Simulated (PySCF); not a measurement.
Functional benchmark on one molecule

Molecule: 1-pentyne (C#CCCC, C5H8).

Geometry:
```csv
atom,x (Å),y (Å),z (Å)
C1,3.015,0.006,-0.374
C2,1.830,-0.236,-0.429
C3,0.398,-0.504,-0.476
C4,-0.429,0.426,0.415
C5,-1.917,0.125,0.346
H6,4.067,0.218,-0.328
H7,0.052,-0.421,-1.521
H8,0.220,-1.554,-0.183
H9,-0.070,0.337,1.453
H10,-0.237,1.469,0.116
H11,-2.133,-0.906,0.668
H12,-2.493,0.803,0.993
H13,-2.302,0.237,-0.680
```

Geometry PBE0-D3(BJ)/def2-SVP throughout; GIAO in PySCF, gas phase, one conformer, non-relativistic; equivalent atoms averaged; basis pcSseg-2.

Reference values (measured; solution, not stated per compound (mostly CDCl3 or CCl4); Pretsch, Buehlmann, Badertscher, Structure Determination of Organic Compounds, 4th ed. (2009)): δ(C3) = 20.6 ppm, δ(C4) = 22.2 ppm, δ(C5) = 13.4 ppm, δ(H7/H8) = 2.10 ppm, δ(H9/H10) = 1.50 ppm, δ(H11/H12/H13) = 0.97 ppm, δ(C2) = 84.0 ppm, δ(C1) = 68.7 ppm. Computed shifts are taken against TMS, calculated as an isolated molecule at each level.

How do the functionals HF, LDA, PBE, BLYP, BP86, OPBE, KT2, KT3, B97-D, B3LYP, PBE0, mPW1PW91, WP04, B97-2, BHandHLYP, CAM-B3LYP, wB97X-D, LC-wPBE perform against the reference? Times are CPU seconds on shared hosts with different chips, so compare them loosely; the GGAs took longer than the global hybrids here, which isn't the general rule, and the cause wasn't traced.

Answers


```
functional                    kind    C3    C4    C5  H7/H8  H9/H10  H11/H12/H13    C2    C1  mean abs. error C  mean abs. error H  core-s
        HF            Hartree–Fock  20.2  26.0  16.5   1.88    1.47         0.94  88.0  76.5                3.8               0.09      18
       LDA                     LDA  26.0  28.5  15.5   2.21    1.67         0.90  95.5  75.9                6.5               0.12      38
       PBE                     GGA  26.3  29.8  16.9   2.19    1.65         0.92  89.6  70.4                4.8               0.10      44
      BLYP                     GGA  27.0  31.5  17.6   2.21    1.66         0.97  88.3  67.5                5.1               0.09      46
      BP86                     GGA  26.1  29.5  17.0   2.18    1.64         0.92  88.9  70.1                4.5               0.09      47
      OPBE                     GGA  25.5  28.4  16.9   2.20    1.64         0.89  86.4  69.1                3.5               0.11      46
       KT2                     GGA  25.8  29.7  16.6   2.26    1.66         0.93  82.0  64.8                4.4               0.12      49
       KT3                     GGA  26.0  30.3  17.3   2.25    1.66         0.94  80.2  62.6                5.5               0.11      47
     B97-D                     GGA  26.1  30.3  17.6   2.21    1.66         0.96  85.2  66.3                4.3               0.09      47
     B3LYP           global hybrid  25.4  29.8  17.2   2.12    1.61         0.95  89.5  71.1                4.8               0.05      34
      PBE0           global hybrid  24.4  28.0  16.5   2.08    1.59         0.90  90.6  74.0                4.9               0.06      34
  mPW1PW91           global hybrid  24.5  28.0  16.6   2.08    1.58         0.90  90.3  73.9                4.9               0.06      36
      WP04           global hybrid  25.8  29.9  17.8   2.06    1.55         0.90  82.3  67.3                4.1               0.05      24
     B97-2           global hybrid  24.6  28.4  17.0   2.10    1.59         0.92  87.7  71.1                4.0               0.05      22
 BHandHLYP           global hybrid  23.3  28.1  16.8   2.02    1.55         0.94  89.8  74.3                4.7               0.05      24
 CAM-B3LYP  range-separated hybrid  24.1  28.4  16.5   2.02    1.59         0.94  92.1  74.8                5.4               0.07      32
   wB97X-D  range-separated hybrid  23.9  27.7  16.5   1.99    1.56         0.90  91.1  75.0                5.1               0.08      55
   LC-wPBE  range-separated hybrid  22.5  25.4  15.7   1.88    1.52         0.88  95.1  80.6                6.1               0.11      38
```

For 13C the closest is OPBE (3.5 ppm) and the furthest LDA (6.5 ppm).

For 1H the closest is B97-2 (0.05 ppm, with B3LYP, WP04, BHandHLYP, mPW1PW91, PBE0, CAM-B3LYP practically level) and the furthest KT2 (0.12 ppm). One molecule is a small sample, and vibrational and solvent effects are absent from the calculation.

Hardware for the timed runs behind this: one thread of Intel Xeon 6975P-C (where recorded). Some machines were shared with other jobs.
